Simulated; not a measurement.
Breaking the Si2–F1 bond in SiF4 (SMILES F[Si](F)(F)F) (multiplicity 1 held, fragments rigid). Energies count from the point at 1.567 Å.
Geometry at that point (charge 0, multiplicity 1):
| atom | x (Å) | y (Å) | z (Å) |
|---|---|---|---|
| F | 0.4310 | 1.1593 | -0.9627 |
| Si | 0.0000 | 0.0000 | 0.0000 |
| F | -0.5503 | 0.6076 | 1.3359 |
| F | -1.1193 | -0.8581 | -0.6838 |
| F | 1.2386 | -0.9089 | 0.3107 |

Signs of static correlation in cc-pV(D+d)Z, from runs.

| R (Å) | T1 of restricted CCSD | ⟨S²⟩ of UHF | largest double amplitude of restricted CCSD |
|---|---|---|---|
| 1.254 | 0.010 | 0.000 | 0.015 |
| 1.411 | 0.011 | 0.000 | 0.015 |
| 1.567 | 0.011 | 0.000 | 0.015 |
| 1.724 | 0.012 | 0.000 | 0.020 |
| 1.881 | 0.013 | 0.000 | 0.042 |
| 2.116 | 0.015 | 0.000 | 0.087 |
| 2.351 | 0.017 | 0.412 | 0.139 |
| 2.743 | ? | 0.861 | 0.252 |
| 3.135 | ? | 0.966 | 0.422 |
| 3.605 | 0.072 | 0.996 | 0.677 |
| 4.232 | 0.088 | 1.004 | 0.915 |
| 5.016 | 0.091 | 1.004 | 1.012 |

### Question
Complete the blanks.

### Answer

- 2.743, T1 of restricted CCSD: 0.028
- 3.135, T1 of restricted CCSD: 0.047

Doubts at one or more of the structures used: a restricted determinant that unrestricted orbitals would lower (R-CCSD(T)/cc-pV(D+d)Z); other coupled-cluster roots lie near (R-CCSD(T)/cc-pV(D+d)Z); T1 above 0.05 (R-CCSD(T)/cc-pV(D+d)Z, U-CCSD(T)/cc-pV(D+d)Z); a spin-contaminated determinant (U-CCSD(T)/cc-pV(D+d)Z); the program's own flag: other amplitudes (U-CCSD(T)/cc-pV(D+d)Z).
